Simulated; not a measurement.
Ideal-gas functions of C3H4F2 (`C/C(F)=C\F`) at 600 K and 1 bar, from a frequency run at PBE0-D4/def2-TZVP.

Molar mass 78.06 g/mol, point group Cs (symmetry number 1), electronic degeneracy 1, moments of inertia 55.786, 132.516, 185.155 u Å². Harmonic wavenumbers (cm⁻¹, unscaled): 175, 240, 330, 421, 457, 579, 838, 864, 1019, 1060, 1190, 1253, 1347, 1425, 1465, 1471, 1805, 3054, 3115, 3168, 3242.

Use S(trans) = R[1.5 ln M + 2.5 ln T − 1.1517]; rotational temperatures θ = 24.2544 K / I; S(rot) = R[ln(√π/σ · √(T³/θAθBθC)) + 1.5]; for each mode x = 1.438777 ν̃/T, S = R[x/(eˣ − 1) − ln(1 − e⁻ˣ)] and H = RT x/(eˣ − 1); 1 cm⁻¹ = 0.0119627 kJ/mol; R = 8.31446 J/(mol·K).

Q: By hand: the entropy, in J/(mol·K).

A: Translation 177.7. Rotation: θ = 0.4348, 0.183, 0.131 K, giving 116.0. Vibration, mode by mode: 15.60, 13.02, 10.47, 8.58, 7.96, 6.22, 3.78, 3.60, 2.69, 2.49, 1.94, 1.73, 1.44, 1.24, 1.15, 1.14, 0.59, 0.05, 0.04, 0.04, 0.03, in all 83.8. Electronic 0.0. Sum 377.5 J/(mol·K).

Q: By hand: H − E and G − E in kJ/mol, counted from the electronic energy.

A: Zero-point energy ½ × 28518 × 0.0119627 = 170.6; thermal vibration 28.5; translation, rotation and pV give 4 RT = 20.0. H − E = 219.1 kJ/mol, and G − E = 219.1 − 600 × 377.5/1000 = -7.4 kJ/mol.

Vibration gives 22 % of the entropy.

Wall times of runs on this molecule (9 atoms): PBE0-D4/def2-TZVP relaxation, 16 s; PBE0-D4/def2-TZVP vibrational analysis, 1.8 min. They ran on 2 threads (processor not recorded). The program was a development build.
